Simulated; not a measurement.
Input (PBE0/6-31G*):

Input:
```yaml
crystal:
  periodic: [false, false, false]
  atoms:
    - {symbol: C, position_ang: [0.05642585, 0.73130304, -0.13077437]}
    - {symbol: C, position_ang: [1.52312736, 0.67639230, 0.04806753]}
    - {symbol: Cl, position_ang: [-0.86834479, -0.70435064, 0.04930713]}
    - {symbol: H, position_ang: [-0.46096356, 1.53945918, -0.62387398]}
    - {symbol: H, position_ang: [1.93775869, 1.68571894, 0.03825061]}
    - {symbol: H, position_ang: [1.79264150, 0.19872643, 0.99385005]}
    - {symbol: H, position_ang: [2.01510562, 0.10388438, -0.75020696]}
basis:
  gaussian:
    orbitals: 6-31G*
hamiltonian:
  xc: {name: PBE0}
magnetization: {spin_polarized: true, initial_magnetization: 1}
```

Output:

```
WARN dft: RAYON_NUM_THREADS=4 ignored (pool sized by the plan → 4); use --threads N
Functional definition: PBE0
integrals: 0.01 GiB planned
584 factors; integrals over basis functions are off by at most 6.6e-4 eV
mean field: 0.23 GiB planned
mean field evaluation 1: about -14650.1479 eV, gradient 2.4e1 eV
mean field evaluation 2: about -14649.4425 eV, gradient 2.7e1 eV
mean field evaluation 4: about -14653.0521 eV, gradient 1.3e0 eV
mean field evaluation 8: about -14653.2173 eV, gradient 3.9e-2 eV
mean field evaluation 16: about -14653.2173 eV, gradient 7.0e-5 eV
mean field -14653.21729717 eV, -538.4958033634 hartree, gradient 7.0e-5 eV, S^2 0.754773; 0 other end points of the search recorded, 0 dependent functions left out
reference -14653.21731200 eV, -538.4958039086 hartree; 17, 16 occupied and 40, 41 virtual orbitals, 584 factors
Total energy: -14653.21731200 eV, -538.4958039086 hartree
```
